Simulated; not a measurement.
The input, for the program:

```yaml
crystal:
  periodic: [false, false, false]
  atoms:
    - {symbol: Na, position_ang: [0.000000, 0.000000, -2.901791]}
    - {symbol: Mg, position_ang: [0.000000, 0.000000, 0.473225]}
    - {symbol: H, position_ang: [0.000000, 0.000000, 2.428566]}
basis:
  gaussian: {orbitals: def2-SVPD}
magnetization: {spin_polarized: true, initial_magnetization: 0}
correlation: {method: ccsdt, electrons: outside_noble_gas}
scf: {lower_state_search: off}
```

```sh
$ dft run in.yaml --threads 1 --pin off --events-out ev --progress --plain --max-ram 2393MiB
```

The program prints:

```
these checks for a lower state are left out or cut short: stability, starts, cluster_reference, orbital_swaps, neighbouring_geometries, increment
675 factors; integrals over basis functions are off by at most 2.0e-7 eV
mean field evaluation 1: about -9846.5693 eV, gradient 5.4e0 eV
mean field evaluation 2: about -9846.5856 eV, gradient 5.4e0 eV
mean field evaluation 4: about -9847.2693 eV, gradient 4.3e-1 eV
mean field evaluation 8: about -9847.2761 eV, gradient 4.4e-5 eV
mean field -9847.27605484 eV, -361.8807202918 hartree, gradient 9.3e-7 eV, S^2 0.000000; 0 other end points of the search recorded, 0 dependent functions left out
10 core orbitals not correlated: weight in the atoms' cores, before any rotation towards them, 1.000 or more for the frozen orbitals, at most 0.000 for the correlated occupied ones
reference -9847.27605484 eV, -361.8807202918 hartree; 2, 2 occupied and 35, 35 virtual orbitals, 675 factors
second order -1.22410168 eV of doubles, -0.00000000 eV of singles
cycle   1  -1.54536045 eV  change   -3.2e-1 eV  update   7.4e-2
cycle   2  -1.75553368 eV  change   -2.1e-1 eV  update   3.5e-2
cycle   3  -1.76606024 eV  change   -1.1e-2 eV  update   1.1e-2
cycle   4  -1.76989334 eV  change   -3.8e-3 eV  update   6.1e-3
cycle   5  -1.77216204 eV  change   -2.3e-3 eV  update   3.1e-3
cycle   6  -1.77247102 eV  change   -3.1e-4 eV  update   1.6e-3
cycle   7  -1.77228827 eV  change    1.8e-4 eV  update   6.6e-4
cycle   8  -1.77245889 eV  change   -1.7e-4 eV  update   3.2e-4
cycle   9  -1.77257551 eV  change   -1.2e-4 eV  update   1.3e-4
cycle  10  -1.77253521 eV  change    4.0e-5 eV  update   6.3e-5
cycle  11  -1.77252629 eV  change    8.9e-6 eV  update   3.4e-5
cycle  12  -1.77252524 eV  change    1.1e-6 eV  update   1.3e-5
cycle  13  -1.77252622 eV  change   -9.9e-7 eV  update   6.3e-6
cycle  14  -1.77253085 eV  change   -4.6e-6 eV  update   2.9e-6
cycle  15  -1.77253175 eV  change   -9.0e-7 eV  update   1.1e-6
cycle  16  -1.77253162 eV  change    1.4e-7 eV  update   4.9e-7
cycle  17  -1.77253140 eV  change    2.2e-7 eV  update   2.4e-7
Total energy: -9849.04858624 eV, -361.9458596193 hartree
Checks for a lower state left out: stability, starts, cluster_reference, orbital_swaps, neighbouring_geometries, increment
```

Ran on 1 thread of Arm Neoverse V2, shared host: 2.4 s wall, 0.14 GiB peak host memory.
